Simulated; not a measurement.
Input file:

```yaml
crystal:
  periodic: [false, false, false]
  atoms:
    - {symbol: Si, position_ang: [0.159709, -0.004982, 1.705234]}
    - {symbol: As, position_ang: [-0.085934, 0.003392, -0.613001]}
    - {symbol: H, position_ang: [0.927137, 1.107020, -0.984017]}
    - {symbol: H, position_ang: [1.010245, -1.220354, -0.965804]}
basis:
  gaussian: {orbitals: cc-pVDZ}
magnetization: {spin_polarized: true, initial_magnetization: 1}
hamiltonian: {xc: hf}
output: {orbitals: {seedname: orbitals}}
```

```sh
$ dft run in.yaml --threads 1 --pin off --events-out ev --progress --plain --max-ram 2393MiB
```

The program prints:

```
601 factors; integrals over basis functions are off by at most 9.4e-4 eV
mean field evaluation 1: about -68685.9495 eV, gradient 7.0e0 eV
mean field evaluation 2: about -68685.9677 eV, gradient 7.0e0 eV
mean field evaluation 4: about -68686.7668 eV, gradient 1.2e0 eV
mean field evaluation 8: about -68686.7965 eV, gradient 7.8e-2 eV
mean field evaluation 16: about -68686.8028 eV, gradient 4.4e-2 eV
mean field evaluation 32: about -68686.8040 eV, gradient 8.4e-4 eV
mean field evaluation 64: about -68686.5082 eV, gradient 1.8e-1 eV
mean field evaluation 96: about -68686.7980 eV, gradient 9.7e-2 eV
mean field evaluation 128: about -68682.9893 eV, gradient 9.6e0 eV
mean field evaluation 160: about -68686.7968 eV, gradient 6.9e-2 eV
mean field evaluation 192: about -68686.8040 eV, gradient 1.4e-5 eV
mean field -68686.80403820 eV, -2524.1934908160 hartree, gradient 1.1e-5 eV, S^2 0.839411; 3 other end points of the search recorded, 0 dependent functions left out
reference -68686.80403820 eV, -2524.1934908160 hartree; 25, 24 occupied and 30, 31 virtual orbitals, 601 factors
Total energy: -68686.80403820 eV, -2524.1934908160 hartree
```

Ran on 1 thread of Intel Xeon 6975P-C, shared host: 1.9 s wall, 0.14 GiB peak host memory.
